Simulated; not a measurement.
Input file:

```yaml
crystal:
  periodic: [false, false, false]
  atoms:
    - {symbol: Si, position_ang: [0.000000, 0.000000, 0.000000]}
    - {symbol: Cl, position_ang: [0.000000, 0.000000, 4.593000]}
basis:
  gaussian: {orbitals: 6-31G}
magnetization: {spin_polarized: false, initial_magnetization: 1}
correlation: {method: sc_nevpt2, electrons: outside_noble_gas, active_space: {window: {electrons: 3, orbitals: 3}, places: [1, 2]}}
```

```sh
$ dft run in.yaml --threads 1 --pin off --events-out ev --progress --plain --max-ram 2393MiB
```

Question: How does this run end?

Answer: Refused. The input was made wrong on purpose (two definitions of the active space), so the run isn't a sound calculation of what was asked.
```
Error: invalid value for `correlation.active_space`: name one of window, places and ras
```

Run time: the run behind this (2 atoms in its input) lasted 0.03 s of wall time on one thread of AMD EPYC 9R45. The host was shared, and the program was a development build.
